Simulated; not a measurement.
# C2FO with multiplicity 2: molecular dynamics, part 2 of 2

The plan is to follow the molecule's vibrations and see whether its bonds hold. The start is relaxed first. Runs: 400 steps of 1 fs under a Langevin thermostat at 400 K; 400 steps of 1 fs under a Nosé-Hoover thermostat, set from 200 K to 600 K by a schedule. SMILES of the start: [O]C#CF.

UKS CAM-B3LYP-D4/STO-3G. The steps go on from the part before.

## 8. Run 2

400 steps of 1 fs under a Nosé-Hoover thermostat, set from 200 K to 600 K by a schedule, starting from the last frame of an earlier run, with new velocities.

input.yaml reads:

```yaml
crystal:
  periodic: [false, false, false]
  atoms:
    - { symbol: O, position_ang: [0.98146, -0.73501, 0.780001] }
    - { symbol: C, position_ang: [-0.044254, -0.168144, 0.378966] }
    - { symbol: C, position_ang: [-1.262956, -0.152173, -0.186973] }
    - { symbol: F, position_ang: [-2.018924, 0.883056, -0.429799] }
magnetization:
  spin_polarized: true
  initial_magnetization: 1
basis:
  gaussian: { orbitals: STO-3G }
hamiltonian:
  xc: cam_b3lyp
  dispersion: d4
md:
  timestep: 1.0
  n_steps: 400
  ensemble: nvt_nose_hoover
  temperature: 200.0
  initial_velocities: maxwell_boltzmann
  seed: 545882
  temperature_schedule:
    - { n_steps: 100, end_temperature: 200.0 }
    - { n_steps: 300, end_temperature: 600.0 }
```

On the command line:

```sh
$ dft run input.yaml --threads 1 --pin off --max-ram 2048MiB --backend cpu --events-out ev --progress --plain --runs-dir out
```

The log of the run, shortened:

```text
Warning: RAYON_NUM_THREADS=1 ignored (pool sized by the plan → 1); use --threads N
[...]
Functional definition: CAM-B3LYP
[...]
300 factors; integrals over basis functions are off by at most 4.4e-6 eV
106 factors; integrals over basis functions are off by at most 4.0e-7 eV
[...]
mean field -6737.01392392 eV, -247.5806951919 hartree, gradient 2.1e-5 eV, S^2 0.769965; 4 other end points of the search recorded, 0 dependent functions left out
[...]
reference -6737.01396767 eV, -247.5806967996 hartree; 15, 14 occupied and 5, 6 virtual orbitals, 300 factors
md step     0: t =     0.00 fs  T =   200.0 K (target 200.0 K)  F+E_penalty+E_count = -6737.05339569 eV  E_kin = 0.051704 eV  conserved = -6737.00169169 eV  (69 SCF iters)
[...]
md step    18: t =    18.00 fs  T =   133.5 K (target 200.0 K)  F+E_penalty+E_count = -6737.03632085 eV  E_kin = 0.034524 eV  conserved = -6737.00169522 eV  (46 SCF iters)
[...]
md step    36: t =    36.00 fs  T =   186.4 K (target 200.0 K)  F+E_penalty+E_count = -6737.04999184 eV  E_kin = 0.048194 eV  conserved = -6737.00211541 eV  (45 SCF iters)
[...]
md step    54: t =    54.00 fs  T =   206.8 K (target 200.0 K)  F+E_penalty+E_count = -6737.05341036 eV  E_kin = 0.053461 eV  conserved = -6737.00174002 eV  (44 SCF iters)
[...]
md step    71: t =    71.00 fs  T =   226.1 K (target 200.0 K)  F+E_penalty+E_count = -6737.05662961 eV  E_kin = 0.058462 eV  conserved = -6737.00192537 eV  (44 SCF iters)
md step    72: t =    72.00 fs  T =   171.3 K (target 200.0 K)  F+E_penalty+E_count = -6737.04207778 eV  E_kin = 0.044297 eV  conserved = -6737.00164064 eV  (44 SCF iters)
```

## 9. More of the same log: dynamics from the last frame of an earlier run

The log, continued, shortened:

```text
md step    73: t =    73.00 fs  T =   126.5 K (target 200.0 K)  F+E_penalty+E_count = -6737.03020024 eV  E_kin = 0.032715 eV  conserved = -6737.00142358 eV  (43 SCF iters)
[...]
md step    96: t =    96.00 fs  T =    42.6 K (target 200.0 K)  F+E_penalty+E_count = -6737.00597416 eV  E_kin = 0.011019 eV  conserved = -6737.00132641 eV  (35 SCF iters)
[...]
md step   119: t =   119.00 fs  T =   239.1 K (target 224.7 K)  F+E_penalty+E_count = -6737.05055484 eV  E_kin = 0.061807 eV  conserved = -6737.00169737 eV  (44 SCF iters)
[...]
md step   142: t =   142.00 fs  T =   226.9 K (target 255.3 K)  F+E_penalty+E_count = -6737.03976239 eV  E_kin = 0.058661 eV  conserved = -6737.00200069 eV  (45 SCF iters)
[...]
md step   165: t =   165.00 fs  T =   391.7 K (target 286.0 K)  F+E_penalty+E_count = -6737.06503648 eV  E_kin = 0.101253 eV  conserved = -6737.00195544 eV  (44 SCF iters)
md step   166: t =   166.00 fs  T =   338.2 K (target 287.3 K)  F+E_penalty+E_count = -6737.04960017 eV  E_kin = 0.087438 eV  conserved = -6737.00169740 eV  (45 SCF iters)
md step   167: t =   167.00 fs  T =   273.7 K (target 288.7 K)  F+E_penalty+E_count = -6737.03145787 eV  E_kin = 0.070751 eV  conserved = -6737.00139661 eV  (45 SCF iters)
```

## 10. More of the same log: dynamics from the last frame of an earlier run

The log, continued, shortened:

```text
md step   168: t =   168.00 fs  T =   215.4 K (target 290.0 K)  F+E_penalty+E_count = -6737.01519299 eV  E_kin = 0.055677 eV  conserved = -6737.00113993 eV  (45 SCF iters)
[...]
md step   187: t =   187.00 fs  T =   307.5 K (target 315.3 K)  F+E_penalty+E_count = -6737.01401771 eV  E_kin = 0.079497 eV  conserved = -6737.00174309 eV  (42 SCF iters)
[...]
md step   206: t =   206.00 fs  T =   239.1 K (target 340.7 K)  F+E_penalty+E_count = -6736.97626238 eV  E_kin = 0.061804 eV  conserved = -6737.00129985 eV  (44 SCF iters)
[...]
md step   225: t =   225.00 fs  T =   366.9 K (target 366.0 K)  F+E_penalty+E_count = -6736.97340657 eV  E_kin = 0.094853 eV  conserved = -6737.00072032 eV  (44 SCF iters)
[...]
md step   399: t =   399.00 fs  T =   636.4 K (target 598.0 K)  F+E_penalty+E_count = -6736.92979445 eV  E_kin = 0.164509 eV  conserved = -6736.99959796 eV  (43 SCF iters)
[...]
md step   400: t =   400.00 fs  T =   861.3 K (target 599.3 K)  F+E_penalty+E_count = -6736.98907262 eV  E_kin = 0.222651 eV  conserved = -6737.00082884 eV  (69 SCF iters)
Total energy: -6736.98911678 eV, -247.5797835465 hartree
Atom 0 at     0.978856    -0.740546     0.806846 Å, force     1.190636    -0.640070     0.452524 eV/Å
Atom 1 at    -0.011748    -0.182390     0.386713 Å, force    -1.535934     0.771698    -0.572085 eV/Å
Atom 2 at    -1.207756    -0.175039    -0.262884 Å, force    -1.453644     1.914419    -0.219125 eV/Å
Atom 3 at    -2.072180     0.911180    -0.409312 Å, force     1.798942    -2.046047     0.338686 eV/Å
Dipole moment:    -0.038952     0.170630     0.023719 e Å
```

Wall time 6.8 min (1 thread of Arm Neoverse V2, shared host); peak memory 0.092 GiB.

## 11. The trajectory

One step in 29; energies are changes from step 0:

```tsv
time (fs)	T (K)	potential energy change (meV/atom)	conserved energy change (meV/atom)
0.0	200	0.0	0.00
29.0	86	7.4	0.04
58.0	250	-2.7	-0.09
87.0	153	4.3	-0.05
116.0	156	6.0	0.11
145.0	246	2.6	-0.13
174.0	355	1.8	-0.04
203.0	105	27.5	0.25
232.0	616	7.9	0.07
261.0	610	17.3	-0.15
290.0	661	21.8	0.26
319.0	414	41.2	0.26
348.0	1036	3.2	-0.08
377.0	140	62.7	0.85
400.0	861	16.1	0.22
```

time (fs), T (K) and a bar:
```
      0.0        200 ####
     17.0        193 ####
     35.0        195 ####
     52.0        182 ####
     70.0        274 ######
     87.0        153 ###
    104.0        207 ####
    122.0        354 #########
    139.0         65 
    157.0        178 ####
    174.0        355 #########
    191.0         89 #
    209.0        348 #########
    226.0        445 ############
    243.0        485 #############
    261.0        610 #################
    278.0        453 ############
    296.0        885 #########################
    313.0        479 #############
    330.0        831 ########################
    348.0       1036 ##############################
    365.0        209 ####
    383.0        692 ###################
    400.0        861 #########################
```

Maxima of the velocity power spectrum (cm⁻¹, relative height; resolution about 170 cm⁻¹): 290 (81), 900 (40), 1540 (100).

## 12. Frames from the trajectory

Extended XYZ, with forces in eV/Å:

```xyz
4
time_fs=50.0 T=203 dE=0.0007
O     0.974   -0.759    0.782    1.157   -0.491    0.471
C    -0.009   -0.159    0.383   -0.581    0.459   -0.199
C    -1.218   -0.140   -0.171   -1.506    0.952   -0.588
F    -2.063    0.889   -0.444    0.931   -0.919    0.315
4
time_fs=100.0 T=204 dE=0.0056
O     0.993   -0.705    0.794    0.078   -0.310    0.000
C    -0.040   -0.209    0.371   -0.811    0.467   -0.326
C    -1.285   -0.209   -0.214    0.206    0.773    0.192
F    -2.018    0.920   -0.420    0.527   -0.930    0.134
4
time_fs=150.0 T=95 dE=0.0520
O     0.971   -0.785    0.774   -0.194    0.349   -0.042
C    -0.012   -0.127    0.397    0.153   -0.310    0.028
C    -1.216   -0.080   -0.172    1.698   -2.179    0.508
F    -2.060    0.854   -0.446   -1.657    2.140   -0.493
4
time_fs=200.0 T=216 dE=0.0786
O     0.972   -0.679    0.794    0.648   -0.388    0.247
C    -0.060   -0.209    0.358   -0.067    0.018   -0.017
C    -1.284   -0.259   -0.239   -1.197    2.231   -0.236
F    -1.988    0.929   -0.396    0.616   -1.861    0.006
4
time_fs=250.0 T=578 dE=0.0662
O     0.980   -0.810    0.770    0.963   -0.335    0.436
C     0.025   -0.122    0.433   -1.895    0.686   -0.857
C    -1.185   -0.073   -0.170   -0.241    0.059   -0.112
F    -2.110    0.867   -0.466    1.173   -0.410    0.532
4
time_fs=300.0 T=272 dE=0.1971
O     0.962   -0.681    0.799    1.663   -1.256    0.596
C    -0.056   -0.219    0.358   -2.421    1.486   -0.930
C    -1.290   -0.177   -0.264    3.445   -4.008    0.903
F    -1.978    0.886   -0.384   -2.687    3.779   -0.570
4
time_fs=350.0 T=1132 dE=-0.0117
O     0.995   -0.759    0.785    0.299   -0.210    0.153
C    -0.026   -0.184    0.413   -0.603    0.515   -0.267
C    -1.202   -0.112   -0.212   -0.448    0.217   -0.198
F    -2.080    0.888   -0.440    0.753   -0.522    0.312
4
time_fs=400.0 T=861 dE=0.0643
O     0.979   -0.741    0.807    1.191   -0.640    0.453
C    -0.012   -0.182    0.387   -1.536    0.772   -0.572
C    -1.208   -0.175   -0.263   -1.454    1.914   -0.219
F    -2.072    0.911   -0.409    1.799   -2.046    0.339
```

Reading of run 2. The set-point goes from 200 to 600 K in 400 fs, and the last tenth of the run averages 579 K. Such a rate, of order 10^15 K/s, is far beyond any furnace or quench. The conserved energy strays from its start by at most 0.99 meV/atom, 4.2 % of the mean kinetic energy, fair for a step of 1 fs. The bonding pattern survives the run.

## 13. What came out

This closing draws on all 2 parts.

```
                                     quantity                                    value
                      relaxation of the start                  6 moves, 0.337 eV lower
                                run 1: length                        400 steps of 1 fs
      run 1: temperature, first and last step                            300 and 170 K
              run 1: temperature, second half             mean 143 K, from 53 to 274 K
         run 1: potential energy, second half  +11 meV/atom from this run's first step
                run 1: bonds formed or broken                                        0
                                run 2: length                        400 steps of 1 fs
      run 2: temperature, first and last step                            200 and 861 K
              run 2: temperature, second half            mean 528 K, from 49 to 1151 K
         run 2: potential energy, second half  +27 meV/atom from this run's first step
run 2: largest change of the conserved energy                            0.99 meV/atom
                run 2: bonds formed or broken                                        0
```

In words: Mean temperatures of the second halves: 143 K, 528 K. No bond formed or broke in any run. Averages from a run of 400 fs with 4 atoms are rough. In so small a basis the energies are only a sketch.
